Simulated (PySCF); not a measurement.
# HNO2 (nitrous acid): RPA/STO-3G

Aim: the vertical ionisation energy of HNO2 (nitrous acid) at RPA/STO-3G, from 2 runs. Input form: a Python script.

The calculation is run with PySCF 2.14.0.

## (1) The molecule

HNO2 has 4 atoms, charge 0, and is taken as a singlet. As SMILES, `O=NO`. The coordinates come from a GFN2-xTB relaxation.

Bond lengths: O1–N2 1.181 Å, N2–O3 1.392 Å, O3–H4 0.968 Å. Angles: O1–N2–O3 113.7°, N2–O3–H4 106.9°.

## (2) The energy at RPA/STO-3G

start.xyz reads:

```xyz
4
HNO2
O      0.424700     0.045690     1.471310
N      0.319310    -0.411420     0.387280
O     -0.357270     0.415910    -0.505360
H     -0.386730    -0.050180    -1.353230
```

calc.py reads:

```python
from pyscf import gto, scf
from pyscf.gw.rpa import RPA

mol = gto.M(
    atom='start.xyz',
    basis='sto-3g',
    max_memory=1860,
    verbose=3,
)

myscf = scf.RHF(mol)
myscf.conv_tol = 1e-10
myscf.kernel()
if not myscf.converged:
    myscf = myscf.newton().run(myscf.mo_coeff, myscf.mo_occ)

rpa = RPA(myscf, frozen=3)
rpa.kernel()
e_exx = myscf.e_tot
etot = e_exx + rpa.e_corr
print('Final energy', etot)
```

Run with:

```console
OMP_NUM_THREADS=1 python calc.py
```

The program printed:

```text
converged SCF energy = -201.906896579844
E(RPA) = -202.087750477499  E_corr = -0.173981388558527  E_hf = -201.913769088941
Final energy -202.08087796840263
```

Wall time 0.83 s (1 thread of Arm Neoverse V1, shared host); peak memory 0.12 GiB.

## (3) The doublet cation at the same level

mol.xyz reads:

```xyz
4

O      0.424700     0.045690     1.471310
N      0.319310    -0.411420     0.387280
O     -0.357270     0.415910    -0.505360
H     -0.386730    -0.050180    -1.353230
```

input.py reads:

```python
from pyscf import gto, scf
from pyscf.gw.urpa import URPA

mol = gto.Mole()
mol.atom = 'mol.xyz'
mol.basis = 'sto-3g'
mol.spin = 1
mol.charge = 1
mol.max_memory = 1860
mol.verbose = 3
mol.build()

mf = scf.UHF(mol)
mf.conv_tol = 1e-10
mf.kernel()
if not mf.converged:
    mf = mf.newton().run(mf.mo_coeff, mf.mo_occ)

rpa = URPA(mf, frozen=3)
rpa.kernel()
e_exx = mf.e_tot
etot = e_exx + rpa.e_corr
print(f'total energy: {etot:.8f} hartree')
```

Run with:

```console
OMP_NUM_THREADS=1 python input.py
```

The program printed:

```text
converged SCF energy = -201.622735738148  <S^2> = 0.9622389  2S+1 = 2.2020344
E(URPA) = -201.805081161164  E_corr = -0.175111651968528  E_hf = -201.629969509196
total energy: -201.79784739 hartree
```

Run time: 0.89 s. Hardware: 1 thread of Arm Neoverse V1, shared host; peak memory 0.12 GiB.

## (4) What came out

Level: RPA/STO-3G, 3 core orbitals frozen.

| quantity | value |
| --- | --- |
| singlet HNO2: total energy | -202.08088 Eh |
| singlet HNO2: dipole moment (Hartree–Fock density) | 1.72 D |
| singlet HNO2: HOMO energy (Hartree–Fock orbitals) | -8.98 eV |
| singlet HNO2: LUMO energy (Hartree–Fock orbitals) | 6.34 eV |
| singlet HNO2: HOMO–LUMO gap (Hartree–Fock orbitals) | 15.31 eV |
| singlet HNO2: RPA correlation energy (valence) | -174.0 mEh |
| doublet cation: total energy | -201.79785 Eh |
| doublet cation: HOMO energy (Hartree–Fock orbitals) (highest over α and β) | -21.92 eV |
| doublet cation: LUMO energy (Hartree–Fock orbitals) (lowest over α and β) | -6.32 eV |
| doublet cation: RPA correlation energy (valence) | -175.1 mEh |
| doublet cation: ⟨S²⟩ | 0.962 |
| vertical ionisation energy (to the doublet cation) | 7.702 eV |

Removing an electron at fixed nuclei costs 7.70 eV (743 kJ/mol). ⟨S²⟩ (doublet cation) is 0.96 where a pure doublet has 0.75: the reference is spin-contaminated.
